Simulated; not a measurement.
We consider rock-salt LiH, described by G0W0@PBE (plane waves, hard PAW, contour deformation).

The same calculation (at the measured cell, 8.372 Å³/atom) with different numerical settings; throughout: k mesh 2×2×2:

```tsv
run	response cutoff (eV)	empty bands	quasiparticle gap on the mesh (eV)	quasiparticle gap at Γ (eV)	rough time
1	100	70	3.707	23.207	under 3 core-s
2	150	128	3.790	23.026	under 3 core-s
3	200	198	3.837	23.005	3 core-s
4	250	276	3.862	23.000	6 core-s
5	300	363	3.874	23.002	9 core-s
6	400	559	3.889	23.002	10 core-s
```

In the column quasiparticle gap at Γ (eV) the first row differs from the last by +0.205 and the next to last by 0.000.

The last row is no converged limit: other settings stay fixed.
